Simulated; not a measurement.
System: fcc Pb. Method: BLYP (PAW).

Input file:

Input:
```yaml
crystal:
  lattice:
    - [0.0, 2.6251633504, 2.6251633504]
    - [2.6251633504, 0.0, 2.6251633504]
    - [2.6251633504, 2.6251633504, 0.0]
  atoms:
    - { symbol: Pb, position: [0.0, 0.0, 0.0] }
basis:
  ecutwfc: 520
  ecutrho_ratio: 4
  xc_grid: 2
kpoints:
  mp_grid: { grid: [20, 20, 20] }
hamiltonian:
  xc: blyp
  dispersion: none
  pseudopotentials: { kind: paw }
scf:
  occupations: { method: fermi_dirac, width: 0.05 }
  convergence: { dr2_threshold: 0.0000000001 }
output:
  forces: false
  stress: true
  eigenvalues: true
```

Excerpt of the program's output:

```
Crystal: 1 atoms, lattice volume = 36.183 Å³
Basis set: ecut = 520 eV, 941 PW (Γ), exchange–correlation on 60×60×60 points (8 copies of the dense FFT grid, shifted against one another)
Bands: 11, of which v1, the nominal top of the filled ones, is band 7 counted from 1 (6 counted from 0)
Symmetry: 48 space group operations
Space group: Fm-3m (ITA 225), of the structure as read, at distance tolerance 3.3e-5 Å
k-points: 256 of 8000
Functional: x = b88, c = lyp
SCF iter   1: F=—  HF=-11934.647323 eV  |F-HF|=—  |Δ(HF+E_count)|=         —  Δρ=5.42e-3  dr2=7.37e-3
SCF iter   2: F=—  HF=-11934.646368 eV  |F-HF|=—  |Δ(HF+E_count)|=   9.55e-4  Δρ=3.26e-3  dr2=3.05e-3
  ...
SCF iter   7: F=—  HF=-11934.646362 eV  |F-HF|=—  |Δ(HF+E_count)|=   1.32e-6  Δρ=2.90e-6  dr2=2.40e-9
SCF iter   8: F=-11934.646362 eV  HF=-11934.646362 eV  |F-HF|=2.18e-11  |Δ(HF+E_count)|=   1.38e-9  Δρ=1.95e-7  dr2=2.08e-11
SCF 1 converged in 8 iterations: F = -11934.646362 eV  dr2 = 2.08e-11
SCF converged after 8 iterations
Free energy (F): -11934.646362 eV
Internal energy: -11934.641939 eV  (E = F + TS)
E sigma→0 (E₀):  -11934.644150 eV
Fermi energy:    8.995652 eV
--- Stress (GPa, compression-positive) ---
       -1.143464      -0.000000      -0.000000
       -0.000000      -1.143464       0.000000
        0.000000      -0.000000      -1.143464
  P = ⅓ Tr σ = -1.1435 GPa (-11.435 kbar)
```

The cell is one volume of an energy–volume scan, off the minimum.

The PAW data were made under PBE, with the frozen core and local potential regenerated for BLYP in this run.

Note: the cell's volume is over a tenth larger than that of real fcc Pb. BLYP overestimates the volume, and this point of the scan is also stretched past BLYP's own minimum, as the negative pressure shows.

The program is a first-principles code.
